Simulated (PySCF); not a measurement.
PySCF input:

```python
from pyscf import gto, scf, dft

mol = gto.M(
    atom='''
    O    -0.09788910   -0.14223064    0.59918690
    C     0.11020707    0.04653981   -0.61310884
    H     0.09106748    1.04600479   -1.05194397
    H     0.31173752   -0.84557014   -1.20537534
    H    -0.28093466    0.65817156    1.14247713
    ''',
    basis='def2-tzvpd',
    charge=1,
    spin=0,
    verbose=4,
)

mf = dft.RKS(mol, xc='tpssh').density_fit(auxbasis='def2-universal-jkfit')
mf.grids.level = 3
mf.conv_tol = 1e-9
mf.max_cycle = 100
mf.max_memory = 1500
mf.kernel()
if not mf.converged:
    mf = mf.newton()
    mf.kernel(mf.make_rdm1())
mf.analyze()
```

### Question
Predict the final energy.

### Answer
-114.83831 Eh (TPSSh/def2-TZVPD).

It need not be the lowest isomer of its formula.
